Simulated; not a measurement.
## Relative stability

The two ends of one reaction step of C2H5NS, closed shell (PBE0-D4/def2-TZVP).

A:

| atom | x (Å) | y (Å) | z (Å) |
| --- | --- | --- | --- |
| H1 | -0.8884 | -1.1907 | -1.1034 |
| C2 | -0.0427 | -0.9258 | -0.4707 |
| C3 | -0.2529 | 0.4530 | 0.0657 |
| S4 | 1.0157 | 1.0964 | 1.1367 |
| N5 | -1.2828 | 1.1182 | -0.2333 |
| H6 | 0.0420 | -1.6472 | 0.3456 |
| H7 | 0.8792 | -0.9741 | -1.0555 |
| H8 | 1.8293 | 0.0297 | 1.1149 |
| H9 | -1.2995 | 2.0403 | 0.1998 |

B:

H1  (-1.623, 0.395, -1.090)
C2  (0.356, -1.086, -0.345)
C3  (-0.067, 0.075, 0.160)
S4  (0.651, 0.864, 1.572)
N5  (-1.175, 0.782, -0.274)
H6  (1.127, -1.667, 0.138)
H7  (-0.094, -1.486, -1.246)
H8  (1.875, 0.341, 1.415)
H9  (-1.050, 1.781, -0.329)
(Å)

Computed with an electronic-structure code (basis: def2-TZVPP); correlated methods freeze the cores. B3LYP uses VWN-RPA correlation.

(1) Which structure is lower at CCSD(T), and by how much? (To be estimated.)

The T1 diagnostic stays at or below 0.013.

Answers

(1) By the calculation: A, by 0.368 eV (electronic energy, against the other). By their contacts, A is C₂H₅NS (CC(=N)S) and B is C₂H₅NS (C=C(N)S).

All methods give the same order:

| method | E(B) − E(A) (eV) |
| --- | --- |
| SPW92 | 0.217 |
| PBE-D4 | 0.332 |
| BLYP-D4 | 0.351 |
| r2SCAN-D4 | 0.343 |
| B97M-V | 0.371 |
| PBE0-D4 | 0.302 |
| B3LYP-D4 | 0.319 |
| r2SCAN0-D4 | 0.307 |
| BHLYP-D4 | 0.298 |
| CAM-B3LYP-D4 | 0.298 |
| wB97X-V | 0.344 |
| wB97M-V | 0.314 |
| B2PLYP | 0.341 |
| PBE-QIDH | 0.313 |
| RPA on PBE | 0.407 |
| HF | 0.351 |
| MP2 | 0.337 |
| CCSD | 0.356 |
| CCSD(T) | 0.368 |

For scale, one of the runs: CCSD(T)/def2-TZVPP, 205 basis functions, launched by `dft run in.yaml --threads 4 --pin off --events-out ev --progress --plain --max-ram 9574MiB`. Hardware: 4 CPU threads of an Arm Neoverse V1, shared host. Wall time 49 s; peak host memory 2.7 GiB.
